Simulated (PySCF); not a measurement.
Gas-phase reaction: 2 CHF + C2F4 = 2 C2HF3

Method: PySCF energies plus ideal-gas RRHO corrections (1 bar). † marks an energy on the PBE0/def2-TZVP geometry and frequencies. CCSD(T) freezes the core. All species are closed-shell singlets. CHF: computed as isolated molecules; such fragments, hydroxides, amides, oligomers or adducts are transient or little studied in the gas. CCSD(T) isn't extrapolated to the basis-set limit; its ΔH°(298 K) is -610.7 kJ in def2-SVP and -605.5 kJ in def2-TZVPP. The harmonic model lacks anharmonicity and excited electronic states, which grow with temperature; levels with a mode under 35 cm⁻¹ are left out.

ΔH° and ΔS° at 298 K: CCSD(T)/def2-SVP† -611 kJ, -162 J/K; CCSD(T)/def2-TZVPP† -606 kJ, -162 J/K; HF/def2-TZVP† -546 kJ, -162 J/K.

**Question.** With the heat capacities included, give log10 K (1 bar) at 600, 1400, 1600, 1800, 2500 K from CCSD(T)/def2-SVP†, CCSD(T)/def2-TZVPP†, HF/def2-TZVP†.

**Answer.** 
```
T (K)  CCSD(T)/def2-SVP†  CCSD(T)/def2-TZVPP†  HF/def2-TZVP†
-----  -----------------  -------------------  -------------
600                 44.7                 44.2           39.0
1400                14.4                 14.2           11.9
1600                11.6                 11.4            9.4
1800                 9.4                  9.2            7.5
2500                 4.6                  4.4            3.2
```
